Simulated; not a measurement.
CH3Cl, charge -1, doublet, at the geometry of the source list (a state made from the parent by changing its charge; the spin is typed, not shown lowest) (a gas-phase anion, which may not be bound at this level).

Here is a job for the program.
Input:
```yaml
crystal:
  periodic: [false, false, false]
  atoms:
    - {symbol: C, position_ang: [-0.14950000, -0.00800000, -0.00390000]}
    - {symbol: Cl, position_ang: [1.62070000, 0.08660000, 0.04210000]}
    - {symbol: H, position_ang: [-0.43590000, -0.64780000, -0.83250000]}
    - {symbol: H, position_ang: [-0.49370000, -0.42530000, 0.93700000]}
    - {symbol: H, position_ang: [-0.54150000, 0.99450000, -0.14280000]}
basis:
  gaussian:
    orbitals: def2-SVP
hamiltonian:
  xc: r2scan
total_charge: -1
magnetization: {spin_polarized: false, initial_magnetization: 1}
```

Q: What total energy does R2SCAN/def2-SVP give?

A: -499.7491 Eh

Q: What number of basis functions does R2SCAN/def2-SVP give?

A: 47

A gas-phase anion may not be bound at this level; its values then depend on the basis.
